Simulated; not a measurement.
C axis length (Å) of solids drawn from the class of elemental solids other than molecular ones, at two levels: PBE (plane waves, PAW), and PBE0 (PAW).

| solid | PBE | PBE0 | shift (%) |
|---|---|---|---|
| hcp Ru | 4.292 | 4.238 | -1.26 |
| body-centred tetragonal In | 5.035 | 5.014 | -0.42 |
| hcp Hf | 5.068 | 5.083 | +0.30 |
| double-hcp La | 12.086 | 12.176 | +0.74 |
| hcp Os | 4.346 | 4.303 | -0.99 |
| hcp Tc | 4.403 | 4.347 | -1.27 |
| hcp Re | 4.482 | 4.444 | -0.85 |
| hcp Y | 5.681 | 5.651 | -0.53 |
| hcp Sc | 5.165 | 5.195 | +0.58 |
| hcp Ti | 4.650 | 4.649 | -0.02 |

The shifts run from -1.27 % to +0.74 %, with a median of -0.47 %.

Of 10 rows, PBE0 is the larger in 3 and the smaller in 7.

The program's runs of these crystals have no spin polarisation. Meta-GGAs and exact exchange favour moments, which can bear on hcp Y, hcp Sc, hcp Ti.

Spin–orbit coupling is left out, also for the solids with elements from indium on (body-centred tetragonal In, hcp Hf, double-hcp La, hcp Os, hcp Re); its size isn't shown.

Exact exchange on metals is sensitive to the k mesh, and the PBE0 runs used coarser meshes than the PBE runs (hcp Ru: 12 × 12 × 6 against 24 × 24 × 14). Part of each shift can therefore come from the mesh, and the small shifts may not show the functional's effect, even in sign.

The program's density-functional and Hartree–Fock values are scalar-relativistic unless marked +SOC, with PAW data made under PBE.
